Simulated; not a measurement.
Results of r²SCAN (plane waves, PAW) for HgS (P3₂21, No. 154).

Numerical settings: plane-wave cutoff 560 eV, 12×12×4 k mesh (along the axes of the cell as run), Fermi–Dirac smearing 0.01 eV, scalar-relativistic PAW data made under PBE.

The cell is scaled about its equilibrium volume:

Shape and atoms are relaxed at each volume.

```
V (Å³/atom)  P (GPa)  direct gap at Γ (eV)  smallest gap on the k mesh (eV)  c (Å)
-----------  -------  --------------------  -------------------------------  -----
24.323          0.82                 1.811                            1.774  9.571
24.830          0.38                 1.885                            1.849  9.611
25.337          0.01                 1.955                            1.919  9.638
25.844         -0.30                 2.020                            1.983  9.668
26.350         -0.56                 2.081                            2.043  9.701
```

A straight line through the gaps at Γ against ln V gives a volume deformation potential dE_g(Γ)/d ln V of 3.4 eV: the gap at Γ narrows under compression.

Note: the volume lies 8 % above that of the published cell.

Spin–orbit coupling is not included.

The program is an electronic-structure code.
